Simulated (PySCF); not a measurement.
**BPH6 (B(PH3)H3): a chain of runs**

Aim: an energy scan (revTPSS-D4/6-311+G**), then an energy scan (CCSD(T)/CRENBL) of BPH6 (B(PH3)H3). The job is set up through a Python script.

The results are computed with PySCF 2.14.0.

## 1. The molecule

The species is BPH6 (8 atoms), meant as a singlet with charge 0. As SMILES, `[H]B([H])([H])<-P`. The shape is that of a GFN2-xTB optimisation.

Bond lengths: B1–P2 1.907 Å, P2–H3 1.387 Å, P2–H4 1.387 Å, P2–H5 1.386 Å, B1–H6 1.192 Å, B1–H7 1.192 Å, B1–H8 1.192 Å. Some angles: B1–P2–H3 120.6°, B1–P2–H4 120.5°, B1–P2–H5 120.9°, P2–B1–H6 104.7°, P2–B1–H7 104.9°, P2–B1–H8 104.7°, H3–P2–H4 96.3°, H3–P2–H5 96.3°, H4–P2–H5 96.3°, H6–B1–H7 113.8°.

## 2. The energy along one coordinate at revTPSS-D4/6-311+G(d,p) (Coulomb fitting set, Cartesian functions) (run 1)

job.py reads:

```python
# B(PH3)H3
import numpy
from pyscf import gto, dft
from scipy.spatial.transform import Rotation

mol = gto.Mole()
mol.atom = '''
B     -0.004140     0.009780    -1.104760
P      0.000940    -0.006010     0.801710
H      0.666740     0.979640     1.514180
H      0.533980    -1.081780     1.495680
H     -1.183970     0.064230     1.517500
H      1.146420    -0.047370    -1.409760
H     -0.529480     1.037440    -1.400820
H     -0.630480    -0.955930    -1.413720
'''
mol.spin = 0
mol.cart = True
mol.max_memory = 1860
mol.basis = '6-311+g**'
mol.verbose = 3
mol.build()

x0 = mol.atom_coords(unit='angstrom')
axis = x0[0] - x0[1]
r0 = 59.161  # dihedral 3-2-1-6 of the start, degrees
axis /= numpy.linalg.norm(axis)
dm = None
scan, good = [], []
for r in [0, 30, 60, 90, 120, 150, 180]:
    xyz = x0.copy()
    xyz[[0, 5, 6, 7]] = Rotation.from_rotvec(axis * numpy.radians(r - r0)).apply(x0[[0, 5, 6, 7]] - x0[0]) + x0[0]
    mol.set_geom_(xyz, unit='angstrom')
    mf = dft.RKS(mol, xc='revtpss')
    mf = mf.density_fit(auxbasis='def2-universal-jfit')
    mf.disp = 'd4'
    mf.kernel(dm0=dm)
    dm = mf.make_rdm1()
    etot = mf.e_tot
    scan.append((r, etot))
    good.append(mf.converged)
    print('dihedral = %.1f deg   E = %.8f Eh   converged: %s' % (r, etot, good[-1]))

e0 = min(e for r, e in scan)
print('angle   E - Emin (kcal/mol)')
for r, e in scan:
    print('%6.3f %10.3f' % (r, (e - e0) * 627.5095))
```

Launch:

```bash
$ OMP_NUM_THREADS=1 python job.py
```

Log:

```text
converged SCF energy = -369.705041108522
dihedral = 0.0 deg   E = -369.70504111 Eh   converged: True
converged SCF energy = -369.706980089263
dihedral = 30.0 deg   E = -369.70698009 Eh   converged: True
converged SCF energy = -369.708870249635
dihedral = 60.0 deg   E = -369.70887025 Eh   converged: True
converged SCF energy = -369.70696847665
dihedral = 90.0 deg   E = -369.70696848 Eh   converged: True
converged SCF energy = -369.705040729567
dihedral = 120.0 deg   E = -369.70504073 Eh   converged: True
converged SCF energy = -369.706979043743
dihedral = 150.0 deg   E = -369.70697904 Eh   converged: True
converged SCF energy = -369.708868897305
dihedral = 180.0 deg   E = -369.70886890 Eh   converged: True
angle   E - Emin (kcal/mol)
 0.000      2.403
30.000      1.186
60.000      0.000
90.000      1.193
120.000      2.403
150.000      1.187
180.000      0.001
```

It took 43 s on 1 thread of AMD EPYC 7R13 (Zen 3), shared host; peak memory 0.41 GiB.

The scan, from its lowest point:

```
H3–P2–B1–H6 (°)  energy (kJ/mol)
          0.000             10.1
         30.000              5.0
         60.000              0.0
         90.000              5.0
        120.000             10.1
        150.000              5.0
        180.000              0.0
```

## 3. The energy along one coordinate at CCSD(T)/CRENBL (core potential) (run 2)

run.py reads:

```python
# B(PH3)H3
import numpy
from pyscf import gto, scf, cc
from scipy.spatial.transform import Rotation

system = gto.M(
    atom=[
    ('B', (-0.004140, 0.009780, -1.104760)),
    ('P', (0.000940, -0.006010, 0.801710)),
    ('H', (0.666740, 0.979640, 1.514180)),
    ('H', (0.533980, -1.081780, 1.495680)),
    ('H', (-1.183970, 0.064230, 1.517500)),
    ('H', (1.146420, -0.047370, -1.409760)),
    ('H', (-0.529480, 1.037440, -1.400820)),
    ('H', (-0.630480, -0.955930, -1.413720)),
],
    ecp={'B': 'crenbl', 'P': 'crenbl'},
    max_memory=1860,
    spin=0,
    basis='crenbl',
    verbose=3,
)

x0 = system.atom_coords(unit='angstrom')
axis = x0[0] - x0[1]
r0 = 59.161  # dihedral 3-2-1-6 of the start, degrees
axis /= numpy.linalg.norm(axis)
dm = None
scan, good = [], []
for r in [0, 30, 60, 90, 120, 150, 180]:
    xyz = x0.copy()
    xyz[[0, 5, 6, 7]] = Rotation.from_rotvec(axis * numpy.radians(r - r0)).apply(x0[[0, 5, 6, 7]] - x0[0]) + x0[0]
    system.set_geom_(xyz, unit='angstrom')
    mf = scf.RHF(system)
    mf.kernel(dm0=dm)
    dm = mf.make_rdm1()
    mycc = cc.CCSD(mf)
    mycc.kernel()
    e_t = mycc.ccsd_t()
    energy = mycc.e_tot + e_t
    scan.append((r, energy))
    good.append(mf.converged and mycc.converged)
    print('dihedral = %.1f deg   E = %.8f Eh   converged: %s' % (r, energy, good[-1]))

e0 = min(e for r, e in scan)
print('angle   E - Emin (kcal/mol)')
for r, e in scan:
    print('%6.3f %10.3f' % (r, (e - e0) * 627.5095))
```

Launch:

```bash
$ OMP_NUM_THREADS=1 python run.py
```

Log:

```text
converged SCF energy = -12.439063483025
E(CCSD) = -12.6182604457214  E_corr = -0.1791969626963632
CCSD(T) correction = -0.00363361928280591
dihedral = 0.0 deg   E = -12.62189407 Eh   converged: True
converged SCF energy = -12.4405792968115
E(CCSD) = -12.61999343981459  E_corr = -0.1794141430030795
CCSD(T) correction = -0.00366687760769085
dihedral = 30.0 deg   E = -12.62366032 Eh   converged: True
converged SCF energy = -12.4420765599317
E(CCSD) = -12.62169808912802  E_corr = -0.1796215291963025
CCSD(T) correction = -0.0036998335741232
dihedral = 60.0 deg   E = -12.62539792 Eh   converged: True
converged SCF energy = -12.4405698621654
E(CCSD) = -12.61998275297963  E_corr = -0.1794128908142159
CCSD(T) correction = -0.00366668148253962
dihedral = 90.0 deg   E = -12.62364943 Eh   converged: True
converged SCF energy = -12.4390630064904
E(CCSD) = -12.61826004558644  E_corr = -0.1791970390959973
CCSD(T) correction = -0.00363362338921656
dihedral = 120.0 deg   E = -12.62189367 Eh   converged: True
converged SCF energy = -12.4405782279876
E(CCSD) = -12.61999246346695  E_corr = -0.1794142354793691
CCSD(T) correction = -0.0036668789168436
dihedral = 150.0 deg   E = -12.62365934 Eh   converged: True
converged SCF energy = -12.4420752394449
E(CCSD) = -12.62169685691509  E_corr = -0.1796216174701943
CCSD(T) correction = -0.00369983239346711
dihedral = 180.0 deg   E = -12.62539669 Eh   converged: True
angle   E - Emin (kcal/mol)
 0.000      2.199
30.000      1.090
60.000      0.000
90.000      1.097
120.000      2.199
150.000      1.091
180.000      0.001
```

It took 13 s on 1 thread of AMD EPYC 7R13 (Zen 3), shared host; peak memory 0.18 GiB.

The scan, from its lowest point:

```
H3–P2–B1–H6 (°)  energy (kJ/mol)
          0.000              9.2
         30.000              4.6
         60.000              0.0
         90.000              4.6
        120.000              9.2
        150.000              4.6
        180.000              0.0
```
